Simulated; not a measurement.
SiMo3: computed property card

SiMo3 (A15 (Cr3Si type), Pm-3n), a = b = c = 4.8830 Å, α = β = γ = 90.00°.

Space group Pm-3n (No. 223), A15 (Cr3Si type); conventional cell a = b = c = 4.8830 Å, α = β = γ = 90.00°.

Method: DFT-r²SCAN with PAW potentials. Structure relaxed to zero pressure with the same functional. Other levels are named where they apply.

**Cell and energy**

```yaml
volume_per_atom: 14.55 Å³
density: 9.01 g/cm³
Formation energy from the elements (no fitted shifts): -0.33 eV/atom
```

**Electronic structure**

```yaml
electronic_character: metallic (no gap)
Density of states at the Fermi level: 0.41 states/eV per atom (mean over ±0.08 eV)
Gap with spin–orbit coupling: none (metallic)
```

**Mechanics**

```yaml
Bulk modulus (Birch–Murnaghan fit): 264 GPa
Pressure derivative B′: 4.4
```

**Charges**

```yaml
bader_charges: Si -0.62, Mo +0.21 e
```

Measured values beside these (the calculation is for a static lattice, so differences also hold thermal and zero-point effects unless the basis says static lattice):

| quantity | measured | r²SCAN | basis and source |
|---|---|---|---|
| ΔH_f (eV/atom) | -0.32 | -0.33 | room temperature; 298 K; as given in CRC Handbook of Chemistry and Physics, Standard Thermodynamic Properties of Chemical Substances |

The cell was relaxed with r²SCAN under the symmetry of its start. No spin polarisation was allowed. The references are the lowest solids computed at this level, not always the standard phases. Spin–orbit coupling is left out wherever it is not named.

Potentials: the later of the program's two PAW sets.
